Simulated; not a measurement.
Consider the formal exchange of groups at a C–N bond: `N#CN` + `FC(F)F` → `N#CC(F)(F)F` + NH₃.

Computed with an electronic-structure code on PBE0-D4/def2-TZVP structures; ΔE is electronic, products minus reactants. CCSD(T)/CBS is the MP2 limit (def2-TZVPP, def2-QZVPP) plus CCSD(T) − MP2 in def2-TZVPP, frozen cores. This one scheme is used for every species. DFT in def2-TZVPP. One conformer a species, not always the lowest.

```
      species  PBE energy (Eh)
       `N#CN`       -148.67394
     `FC(F)F`       -338.06606
`N#CC(F)(F)F`       -430.21703
          NH₃        -56.51059
```

(1) Work out ΔE.

Largest T1 diagnostic among the species: 0.014.

Answers

(1) ΔE = (-430.21703) + (-56.51059) − (-148.67394) − (-338.06606) = 0.01238 Eh = +0.34 eV. CCSD(T)/CBS gives +0.21 eV.

From PBE to PBE0 (25 % exact exchange), in def2-TZVPP and without D4, ΔE moves by +0.04 eV. Leaving LDA and LC-ωPBE aside and taking each functional with its dispersion term where it has one, the values, not all of them listed here, spread over 0.14 eV, from B97M-V to BHLYP-D4. LDA lies +0.04 eV from PBE without D4.

Wall times of runs on species here (4 to 5 atoms): LC-wPBE/def2-TZVPP single point (3 runs), 0.7 to 0.95 s each; CCSD(T)/def2-QZVPP single point (3 runs), 10 to 44 s each. They ran on 2 to 4 threads of various AMD EPYC and Arm Neoverse processors. The hosts were shared with other jobs. The program was a development build.
